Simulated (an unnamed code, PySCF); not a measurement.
# C2H3N (SMILES CC#N): values from several kinds of calculation

**Molecular properties.** Dipole moment: 4.08 D (CAM-B3LYP/def2-TZVPD, PySCF) [1]. Dipole moment: 4.08 D (CAM-B3LYP/def2-TZVPD, PySCF) [2]. Dipole moment: 4.23 D (HF/def2-TZVPD, PySCF) [3]. Highest occupied level: -10.94 eV (CAM-B3LYP/def2-TZVPD, PySCF) [1]. Highest occupied level: -10.95 eV (CAM-B3LYP/def2-TZVPD, PySCF) [2]. Highest occupied level: -12.61 eV (HF/def2-TZVPD, PySCF) [3]. Mean static polarisability: 29.3 bohr³ (CAM-B3LYP/def2-TZVPD, PySCF) [2]. Mean static polarisability: 29.3 bohr³ (CAM-B3LYP/def2-TZVPD, PySCF) [1]. Mean static polarisability: 28.1 bohr³ (HF/def2-TZVPD, PySCF) [3]. Orbital gap: 11.47 eV (CAM-B3LYP/def2-TZVPD, PySCF) [2]. Orbital gap: 11.46 eV (CAM-B3LYP/def2-TZVPD, PySCF) [1]. Orbital gap: 14.19 eV (HF/def2-TZVPD, PySCF) [3]. Atomisation energy: 616.6 kcal/mol (CCSD(T)/CBS(cc-pVQZ,cc-pV5Z) + [CCSDT(Q) - CCSD(T)]/cc-pVDZ + core + X2C, the unnamed code) [4].

[1] gas phase, geometry B3LYP-D3(BJ)/def2-TZVP. [2] gas phase, geometry ωB97X-D3(BJ)/def2-TZVP. [3] gas phase, geometry PBE0-D3(BJ)/def2-TZVP. [4] electronic, to ground-state atoms. No spin-orbit coupling.

Levels differ between rows, so values are not all on one footing.
